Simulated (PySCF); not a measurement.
# CCl3 (SMILES Cl[C](Cl)Cl) at U-r2SCAN/STO-6G

Aim: the vertical doublet–quartet gap of CCl3 at U-r2SCAN/STO-6G, from 2 runs. The job is set up through a Python script.

The results are computed with PySCF 2.14.0.

7 further runs of the same task are left out: 1 that didn't finish, 6 set aside as unsound or not needed.

## (1) Starting point

CCl3: 4 atoms, total charge 0, spin state doublet. As SMILES, `Cl[C](Cl)Cl`. The shape is that of a GFN2-xTB optimisation.

Bond lengths: Cl1–C2 1.710 Å, C2–Cl3 1.710 Å, C2–Cl4 1.710 Å. Angles: Cl1–C2–Cl3 116.2°, Cl1–C2–Cl4 116.3°, Cl3–C2–Cl4 116.1°.

## (2) A single-point energy at U-r2SCAN/STO-6G

mol.xyz reads:

```xyz
4
CCl3
Cl     0.904330    -0.610000     1.276270
C      0.127080    -0.136620    -0.171570
Cl    -1.468980    -0.709130    -0.392060
Cl     0.437570     1.455750    -0.712630
```

input.py reads:

```python
from pyscf import gto, dft

system = gto.M(
    atom='mol.xyz',
    verbose=3,
    spin=1,
    max_memory=1860,
    basis='sto-6g',
)

mf = dft.UKS(system)
mf.xc = 'r2scan'
mf.conv_tol = 1e-10
mf.grids.level = 5
mf.kernel()
if not mf.converged:
    mf = mf.newton().run(mf.mo_coeff, mf.mo_occ)

etot = mf.e_tot
print(f'total energy: {etot:.8f} hartree')
```

Command:

```
OMP_NUM_THREADS=1 python input.py
```

The program printed:

```text
WARN: HOMO -0.174080007402338 >= LUMO -0.174080007402337

converged SCF energy = -1413.75603818511  <S^2> = 0.75302889  2S+1 = 2.0030266
total energy: -1413.75603819 hartree
```

It took 12 s on 1 thread of Arm Neoverse V1, shared host; peak memory 0.27 GiB.

## (3) The quartet at the same level

input.py reads:

```python
from pyscf import gto, dft

mol = gto.M(
    atom='Cl 0.904330 -0.610000 1.276270; C 0.127080 -0.136620 -0.171570; Cl -1.468980 -0.709130 -0.392060; Cl 0.437570 1.455750 -0.712630',
    verbose=3,
    basis='sto-6g',
    max_memory=1860,
    charge=0,
    spin=3,
)

myscf = dft.UKS(mol, xc='r2scan')
myscf.grids.level = 5
myscf.conv_tol = 1e-10
myscf.kernel()
if not myscf.converged:
    myscf = myscf.newton().run(myscf.mo_coeff, myscf.mo_occ)

e_tot = myscf.e_tot
print('E = %.10f Eh' % e_tot)
```

Command:

```
OMP_NUM_THREADS=1 python input.py
```

The program printed:

```text
WARN: HOMO -0.0156132380343131 >= LUMO -0.380971357910039

WARN: HOMO 0.0275425419043516 >= LUMO -0.235875500712872

WARN: HOMO 0.0412497056421766 >= LUMO -0.235768068397114

WARN: HOMO 0.0399891054914987 >= LUMO -0.235167068925621

WARN: HOMO 0.036617727805639 >= LUMO -0.235497428594898

WARN: HOMO 0.0365110723054177 >= LUMO -0.235800040666029

WARN: HOMO 0.0365068067347293 >= LUMO -0.235858608102586

WARN: HOMO 0.0365473625943097 >= LUMO -0.235851964554037

WARN: HOMO 0.0365436542112387 >= LUMO -0.23585238537397

WARN: HOMO 0.03654371815094 >= LUMO -0.235852620686314

WARN: HOMO 0.036543719826748 >= LUMO -0.235852490732956

WARN: HOMO 0.0365436554534511 >= LUMO -0.235852489010739

WARN: HOMO 0.0365436934329714 >= LUMO -0.235852488393214

converged SCF energy = -1413.48721193812  <S^2> = 3.7519509  2S+1 = 4.0009753
E = -1413.4872119381 Eh
```

It took 16 s on 1 thread of Arm Neoverse V1, shared host; peak memory 0.27 GiB.

## (4) Results

Level: U-r2SCAN/STO-6G.

| quantity | value |
| --- | --- |
| doublet: total energy | -1413.75604 Eh |
| doublet: dipole moment | 0.04 D |
| doublet: HOMO energy (highest over α and β) | -4.21 eV |
| doublet: LUMO energy (lowest over α and β) | -1.11 eV |
| doublet: ⟨S²⟩ | 0.753 |
| quartet: total energy | -1413.48721 Eh |
| quartet: dipole moment | 0.42 D |
| quartet: HOMO energy (highest over α and β) | 0.99 eV |
| quartet: ⟨S²⟩ | 3.752 |
| vertical energy of the quartet above the doublet | 7.315 eV |

At this shape the quartet lies 7.32 eV (706 kJ/mol) above the doublet. In a minimal basis such a difference can be off by several eV, whatever the method.
